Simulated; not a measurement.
in.yaml

```yaml
crystal:
  periodic: [false, false, false]
  atoms:
    - {symbol: Se, position_ang: [0.000000, 0.000000, 2.187600]}
    - {symbol: Mg, position_ang: [0.000000, 0.000000, -0.246500]}
    - {symbol: H, position_ang: [0.000000, 0.000000, -1.941100]}
basis:
  gaussian: {orbitals: cc-pVDZ}
magnetization: {spin_polarized: false, initial_magnetization: 1}
correlation: {method: ccsdt_q, electrons: outside_noble_gas, diis_vectors: 1}
```

```sh
$ dft run in.yaml --threads 1 --pin off --events-out ev --progress --plain --max-ram 2393MiB
```

Log:

```
936 factors; integrals over basis functions are off by at most 2.7e-7 eV
mean field evaluation 1: about -70749.6189 eV, gradient 8.9e0 eV
mean field evaluation 2: about -70749.6547 eV, gradient 9.0e0 eV
mean field evaluation 4: about -70750.2045 eV, gradient 1.0e0 eV
mean field evaluation 8: about -70750.2115 eV, gradient 7.9e-4 eV
mean field evaluation 16: about -70750.2112 eV, gradient 1.4e-1 eV
mean field evaluation 32: about -70748.9541 eV, gradient 1.6e-6 eV
mean field evaluation 64: about -70750.2094 eV, gradient 4.6e-1 eV
mean field evaluation 96: about -70748.9541 eV, gradient 3.5e-3 eV
mean field evaluation 128: about -70750.2115 eV, gradient 2.7e-3 eV
mean field evaluation 160: about -70745.3295 eV, gradient 1.8e-4 eV
...
mean field -70750.21145159 eV, -2600.0223146303 hartree, gradient 5.2e-6 eV, S^2 0.750000; 8 other end points of the search recorded, 0 dependent functions left out
...
determinant -70750.21145159 eV, -2600.0223146303 hartree, with singles and doubles -70754.25562394 eV, -2600.1709352227 hartree
determinant -70748.95408182 eV, -2599.9761071435 hartree, with singles and doubles -70753.07009015 eV, -2600.1273676597 hartree
19 core orbitals not correlated: weight in the atoms' cores, before any rotation towards them, 1.000 or more for the frozen orbitals, at most 0.000 for the correlated occupied ones
reference -70750.21145159 eV, -2600.0223146303 hartree; 5, 4 occupied and 26, 27 virtual orbitals, 936 factors
second order -3.35079489 eV of doubles, -0.05798698 eV of singles
...
cycle  24  -4.13274610 eV  change   -6.8e-6 eV  update   1.2e-5
cycle  25  -4.13274484 eV  change    1.3e-6 eV  update   8.6e-6
cycle  26  -4.13274742 eV  change   -2.6e-6 eV  update   6.4e-6
cycle  27  -4.13274758 eV  change   -1.6e-7 eV  update   5.0e-6
cycle  28  -4.13274962 eV  change   -2.0e-6 eV  update   3.8e-6
cycle  29  -4.13274926 eV  change    3.7e-7 eV  update   2.8e-6
cycle  30  -4.13275011 eV  change   -8.5e-7 eV  update   2.1e-6
cycle  31  -4.13275011 eV  change   -6.2e-9 eV  update   1.6e-6
cycle  32  -4.13275070 eV  change   -5.9e-7 eV  update   1.2e-6
cycle  33  -4.13275060 eV  change    1.1e-7 eV  update   9.0e-7
perturbative correction -0.00580807 eV, -0.0002134427 hartree
Total energy: -70754.35001026 eV, -2600.1744038562 hartree
```

Ran on 1 thread of Arm Neoverse N1, shared host: 22 s wall, 0.2 GiB peak host memory.
